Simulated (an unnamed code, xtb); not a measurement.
PBE against CCSD(T) for [H3Si]+, multiplicity 1. Each level is taken at its own relaxed geometries (xtb for GFN-FF, GFN1-xTB, GFN2-xTB; the unnamed code for the rest; where no basis is named, def2-TZVP; correlated levels with the program's default frozen cores; DFT functionals carry a dispersion term only where D3 is named).

The structure compared is the lowest at CCSD(T) among those that both levels reach and that pass the checks made (modes over 15 cm⁻¹, clear bonding, no singlet with degenerate open orbitals and, where defined, T1 under 0.022 for singlets or 0.03 for open shells and <S²> within 0.1 of the pure value). Its geometry at CCSD(T):

```xyz
4

Si     0.0000     0.0000     0.0000
H     -0.6279     1.3244     0.0078
H      1.4609    -0.1184    -0.0119
H     -0.8330    -1.2060     0.0041
```
Charge +1, spin multiplicity 1.

```
quantity                               GFN-FF  GFN1-xTB  GFN2-xTB  PBE  CAM-B3LYP  MP2/6-31G*    MP2  CCSD(T)
-------------------------------------  ------  --------  --------  ---  ---------  ----------  -----  -------
mean Si–H bond (Å)                      1.475     1.463     1.465  [?]      1.465       1.466  1.461    1.466
highest mode (cm⁻¹)                         -      2185      2317  [?]       2378        2481   2430     2384
harmonic zero-point energy (kcal/mol)       -     12.13     12.90  [?]      14.03       14.55  14.34    14.05
```

**Question.** Estimate the withheld PBE values from the levels shown.

**Answer.** 
- mean Si–H bond (Å), PBE: 1.483
- highest mode (cm⁻¹), PBE: 2280
- harmonic zero-point energy (kcal/mol), PBE: 13.40

PBE − CCSD(T): mean Si–H bond (Å) +0.017; highest mode (cm⁻¹) -104; harmonic zero-point energy (kcal/mol) -0.65.

A dash: that level gave no like point that passes the checks, or, for GFN-FF, its modes and saddle points are not compared.

The ab initio and DFT runs are restricted. Only some starts were tried; other isomers or loose complexes may lie lower. Modes are matched by rank, not by symmetry. 

CCSD(T) is a level with limits of its own, so these are differences from it and not errors. Differences are taken before rounding.
GFN-FF builds its bonding topology from the geometry at which each relaxation starts.
Bonds are judged by distance (1.2 times the sum of covalent radii, 1.32 for bridging hydrogen, 1.5 where pieces are held stiffly; atoms across a flat four-ring of two O, N, S or halogen bridges, and doubly bridged s-block atoms, are not joined).
